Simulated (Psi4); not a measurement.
# C3H8O2 (2-methoxyethanol): HF/STO-3G

Aim: the vertical ionisation energy of C3H8O2 (2-methoxyethanol) at HF/STO-3G, from 2 runs. 

Program for the calculation: Psi4 1.11.

## (1) The system as given

The species is C3H8O2 (13 atoms), meant as a singlet with charge 0. As SMILES, `COCCO`. Geometry: relaxed at PBE0-D4/def2-TZVP. This is a higher conformer, about 14 kJ/mol above the lowest found by a separate search.

Bond lengths: C1–O2 1.400 Å, O2–C3 1.400 Å, C3–C4 1.514 Å, C4–O5 1.410 Å, C1–H6 1.090 Å, C1–H7 1.099 Å, C1–H8 1.099 Å, C3–H9 1.104 Å, C3–H10 1.100 Å, C4–H11 1.097 Å, C4–H12 1.092 Å, O5–H13 0.960 Å. Some angles: C1–O2–C3 112.6°, O2–C3–C4 108.4°, C3–C4–O5 111.7°, O2–C1–H6 107.6°, O2–C1–H7 111.5°, O2–C1–H8 111.5°, O2–C3–H9 110.5°, O2–C3–H10 111.2°, C4–C3–H9 109.9°, C4–C3–H10 109.6°.

## (2) Energy and forces at HF/STO-3G

c3h8o2.xyz reads:

```xyz
13
C3H8O2
C      1.500200     1.121600     0.970800
O      0.162300     0.848100     0.662000
C      0.024000    -0.208700    -0.245700
C     -1.449900    -0.403900    -0.532700
O     -1.668200    -1.449700    -1.452500
H      1.513200     1.951300     1.677800
H      1.992500     0.253600     1.431600
H      2.070300     1.406800     0.075800
H      0.451300    -1.136400     0.173800
H      0.558800     0.001400    -1.184200
H     -1.986600    -0.567200     0.410500
H     -1.854700     0.501700    -0.988300
H     -1.427800    -2.279900    -1.033700
```

job.py reads:

```python
import psi4

psi4.set_memory('1600 MB')
psi4.set_num_threads(1)
psi4.core.set_output_file('psi4.out', False)

with open('c3h8o2.xyz') as f:
    atoms = ''.join(f.readlines()[2:])
m = psi4.geometry('0 1\n' + atoms + 'symmetry c1\nno_reorient\nno_com')

psi4.set_options({
    'basis': 'STO-3G',
    'puream': True,
    'e_convergence': 1e-09,
    'd_convergence': 1e-08,
    'scf_type': 'pk',
})

E, wfn = psi4.gradient("hf", molecule=m, return_wfn=True)
psi4.oeprop(wfn, "MULLIKEN_CHARGES", "LOWDIN_CHARGES", "DIPOLE")
print('gradient / Eh bohr^-1')
print(E.np.round(6))
print(f'energy = {wfn.energy():.10f} Eh')
```

Run with:

```bash
python job.py
```

psi4.out:

```text
[...]
  Running in c1 symmetry.
[...]
  Nuclear repulsion =  189.566255657449375
[...]
  Multiplicity = 1
[...]
  Nalpha       = 21
  Nbeta        = 21
[...]
    Number of basis functions: 33
[...]
   @RHF iter   1:  -264.43650397077892   -3.80004e+00   1.14006e-02 DIIS/ADIIS
[...]
   @RHF iter  10:  -264.53691498078842   -1.02318e-12   3.73027e-09 DIIS
[...]
    Orbital Energies [Eh]
    ---------------------
    Doubly Occupied:
       1A    -20.269687     2A    -20.256680     3A    -11.097575
       4A    -11.095192     5A    -11.094290     6A     -1.320749
       7A     -1.292572     8A     -0.968986     9A     -0.865307
      10A     -0.795743    11A     -0.652508    12A     -0.609622
      13A     -0.600982    14A     -0.575836    15A     -0.534651
      16A     -0.513664    17A     -0.488178    18A     -0.405797
      19A     -0.396580    20A     -0.351867    21A     -0.337432
[...]
  @RHF Final Energy:  -264.53691498078842
   => Energetics <=
    Nuclear Repulsion Energy =            189.5662556574493749
    One-Electron Energy =                -739.1585472401039851
    Two-Electron Energy =                 285.0553766018662145
    Total Energy =                       -264.5369149807884241
[...]
  -Total Gradient:
     Atom            X                  Y                   Z
    ------   -----------------  -----------------  -----------------
       1       -0.026229319178     0.003174283090     0.000846373687
       2        0.032322344391    -0.023903507291    -0.017905082649
       3       -0.036505447451     0.017646153473     0.009254045868
       4        0.023346561767     0.000714820465    -0.009215856884
       5        0.020358414672    -0.017658455954     0.043596760367
       6       -0.001094330967    -0.001076145864    -0.000931812629
       7       -0.001622162675    -0.003550231518     0.000561983908
       8       -0.001422414983    -0.000006504951    -0.003543024310
       9        0.001860513110    -0.001989490395     0.003947391252
      10        0.001382984516     0.002575080409    -0.001075087107
      11       -0.000504967896    -0.001368559225    -0.000394183971
      12        0.000452165304    -0.001689965993     0.000078596510
[...]
 Multipole Moments:
 ------------------------------------------------------------------------------------
     Multipole            Electronic (a.u.)      Nuclear  (a.u.)        Total (a.u.)
 ------------------------------------------------------------------------------------
 L = 1.  Multiply by 2.5417464519 to convert [e a0] to [Debye]
 Dipole X            :         20.0049799          -19.4346994            0.5702805
 Dipole Y            :          2.7502683           -3.0755293           -0.3252610
 Dipole Z            :          9.0442794           -8.7046455            0.3396339
 Magnitude           :                                                    0.7391656
[...]
  Mulliken Charges: (a.u.)
   Center  Symbol    Alpha    Beta     Spin     Total
       1     C     3.02633  3.02633  0.00000 -0.05266
       2     O     4.13020  4.13020  0.00000 -0.26039
       3     C     2.99330  2.99330  0.00000  0.01341
       4     C     2.99481  2.99481  0.00000  0.01038
       5     O     4.15434  4.15434  0.00000 -0.30868
       6     H     0.46347  0.46347  0.00000  0.07305
       7     H     0.47311  0.47311  0.00000  0.05377
       8     H     0.47229  0.47229  0.00000  0.05542
       9     H     0.47923  0.47923  0.00000  0.04154
      10     H     0.47253  0.47253  0.00000  0.05493
      11     H     0.47168  0.47168  0.00000  0.05664
[...]
```

On the terminal:

```text
gradient / Eh bohr^-1
[[-2.6229e-02  3.1740e-03  8.4600e-04]
 [ 3.2322e-02 -2.3904e-02 -1.7905e-02]
 [-3.6505e-02  1.7646e-02  9.2540e-03]
 [ 2.3347e-02  7.1500e-04 -9.2160e-03]
 [ 2.0358e-02 -1.7658e-02  4.3597e-02]
 [-1.0940e-03 -1.0760e-03 -9.3200e-04]
 [-1.6220e-03 -3.5500e-03  5.6200e-04]
 [-1.4220e-03 -7.0000e-06 -3.5430e-03]
 [ 1.8610e-03 -1.9890e-03  3.9470e-03]
 [ 1.3830e-03  2.5750e-03 -1.0750e-03]
 [-5.0500e-04 -1.3690e-03 -3.9400e-04]
 [ 4.5200e-04 -1.6900e-03  7.9000e-05]
 [-1.2344e-02  2.7133e-02 -2.5220e-02]]
energy = -264.5369149808 Eh
```

It took 2 s on 1 thread of Intel Xeon Platinum 8488C (Sapphire Rapids), shared host; peak memory 0.18 GiB.

## (3) The doublet cation: a single-point energy at UHF/STO-3G

input.json reads:

```json
{
 "schema_name": "qcschema_input",
 "schema_version": 1,
 "molecule": {
  "schema_name": "qcschema_molecule",
  "schema_version": 2,
  "symbols": ["C", "O", "C", "C", "O", "H", "H", "H", "H", "H", "H", "H", "H"],
  "geometry": [2.83496713, 2.11951682, 1.83454612, 0.30670255, 1.60267673, 1.25099869, 0.04535343, -0.39438584, -0.46430571, -2.73991391, -0.76326038, -1.00665711, -3.15244112, -2.73953596, -2.7448272, 2.85953357, 3.68742259, 3.17058249, 3.7652793, 0.47923455, 2.70533192, 3.9123, 2.65846671, 0.14324124, 0.8528334, -2.14748477, 0.3284344, 1.05597896, 0.00264562, -2.23781368, -3.75412992, -1.07185266, 0.77573257, -3.50487504, 0.9480756, -1.86761633, -2.69815096, -4.30838659, -1.9534099],
  "molecular_charge": 1,
  "molecular_multiplicity": 2,
  "fix_symmetry": "c1"
 },
 "driver": "energy",
 "model": {
  "method": "hf",
  "basis": "STO-3G"
 },
 "keywords": {
  "reference": "uhf",
  "puream": true,
  "e_convergence": 1e-09,
  "d_convergence": 1e-08,
  "scf_type": "pk",
  "maxiter": 200,
  "scf_properties": ["WIBERG_LOWDIN_INDICES", "DIPOLE", "MULLIKEN_CHARGES"]
 }
}
```

Run with:

```bash
psi4 --qcschema input.json -n 1 --memory 1600MB
```

stdout:

```text
[...]
  Running in c1 symmetry.
[...]
  Nuclear repulsion =  189.566255744903600
[...]
  Multiplicity = 2
[...]
  Nalpha       = 21
  Nbeta        = 20
[...]
    Number of basis functions: 33
[...]
   @UHF iter   1:  -264.13547904022266   -3.49901e+00   1.28379e-02 DIIS/ADIIS
[...]
   @UHF iter  17:  -264.29545099912394   -9.66338e-13   6.04666e-09 DIIS
[...]
   @S^2 Observed:                7.589096010E-01
[...]
    Orbital Energies [Eh]
    ---------------------
    Alpha Occupied:
       1A    -20.889066     2A    -20.443872     3A    -11.400349
       4A    -11.391726     5A    -11.302026     6A     -1.822080
       7A     -1.473407     8A     -1.273666     9A     -1.159112
      10A     -1.060571    11A     -1.057720    12A     -0.954321
      13A     -0.926338    14A     -0.844280    15A     -0.790997
      16A     -0.782089    17A     -0.766964    18A     -0.744246
      19A     -0.699937    20A     -0.587666    21A     -0.540040
    Alpha Virtual:
      22A      0.183259    23A      0.289939    24A      0.367132
      25A      0.385839    26A      0.400501    27A      0.420138
[...]
  @UHF Final Energy:  -264.29545099912394
   => Energetics <=
    Nuclear Repulsion Energy =            189.5662557449036001
    One-Electron Energy =                -727.1574013647143602
    Two-Electron Energy =                 273.2956946206867883
    Total Energy =                       -264.2954509991239433
  UHF NO Occupations:
  HONO-2 :   19  A 1.9987026
  HONO-1 :   20  A 1.9983050
[...]
 Multipole Moments:
 ------------------------------------------------------------------------------------
     Multipole            Electronic (a.u.)      Nuclear  (a.u.)        Total (a.u.)
 ------------------------------------------------------------------------------------
 L = 1.  Multiply by 2.5417464519 to convert [e a0] to [Debye]
 Dipole X            :         -1.3531631            3.3866269            2.0334639
 Dipole Y            :          0.2255323            0.4541565            0.6796888
 Dipole Z            :         -0.1534823            1.4887119            1.3352296
 Magnitude           :                                                    2.5258246
[...]
  Mulliken Charges: (a.u.)
   Center  Symbol    Alpha    Beta     Spin     Total
       1     C     2.97795  3.09914 -0.12119 -0.07709
       2     O     4.45832  3.42508  1.03324  0.11660
       3     C     2.94575  3.06543 -0.11969 -0.01118
       4     C     2.99959  2.99015  0.00944  0.01026
       5     O     4.13501  4.13832 -0.00331 -0.27334
       6     H     0.41887  0.41320  0.00567  0.16793
       7     H     0.43969  0.39062  0.04907  0.16969
       8     H     0.43871  0.39009  0.04862  0.17121
       9     H     0.45135  0.39978  0.05156  0.14887
      10     H     0.44333  0.39470  0.04863  0.16197
      11     H     0.45481  0.45588 -0.00107  0.08931
[...]
```

The result, in JSON:

```text
{
 "driver": "energy",
 "model": {
  "method": "hf",
  "basis": "STO-3G"
 },
 "success": true,
 "return_result": -264.29545099912394,
 "properties": {
  "calcinfo_nbasis": 33,
  "calcinfo_nmo": 33,
  "calcinfo_nalpha": 21,
  "calcinfo_nbeta": 20,
  "calcinfo_natom": 13,
  "nuclear_repulsion_energy": 189.5662557449036,
  "return_energy": -264.29545099912394,
  "scf_one_electron_energy": -727.1574013647144,
  "scf_two_electron_energy": 273.2956946206868,
  "scf_dipole_moment": [2.033463872949897, 0.6796887785528343, 1.3352295592466827],
  "scf_total_energy": -264.29545099912394,
  "scf_iterations": 17
 }
}
```

Run time: 1.7 s. Hardware: 1 thread of Intel Xeon Platinum 8488C (Sapphire Rapids), shared host; peak memory 0.18 GiB.

## (4) What came out

Level: HF/STO-3G.

| quantity | value |
| --- | --- |
| singlet C3H8O2: total energy | -264.53691 Eh |
| singlet C3H8O2: dipole moment | 1.88 D |
| singlet C3H8O2: HOMO energy | -9.18 eV |
| singlet C3H8O2: LUMO energy | 14.28 eV |
| singlet C3H8O2: HOMO–LUMO gap | 23.46 eV |
| singlet C3H8O2: largest force on an atom | 2.636 eV/Å |
| doublet cation: total energy | -264.29545 Eh |
| doublet cation: HOMO energy (highest over α and β) | -14.70 eV |
| doublet cation: LUMO energy (lowest over α and β) | -3.74 eV |
| doublet cation: ⟨S²⟩ | 0.759 |
| vertical ionisation energy (to the doublet cation) | 6.571 eV |

What this shows: The vertical ionisation energy comes to 6.57 eV (152 kcal/mol). The largest force (singlet C3H8O2) is 2.64 eV/Å: the shape isn't a stationary point for this species at this level. The negative HOMO energy of the first species, 9.18 eV, lies 2.61 eV above that difference. In a minimal basis such a difference can be off by several eV, whatever the method. Mulliken charges (doublet cation) run from -0.27 on O5 to +0.22 on H13; they depend strongly on the basis.
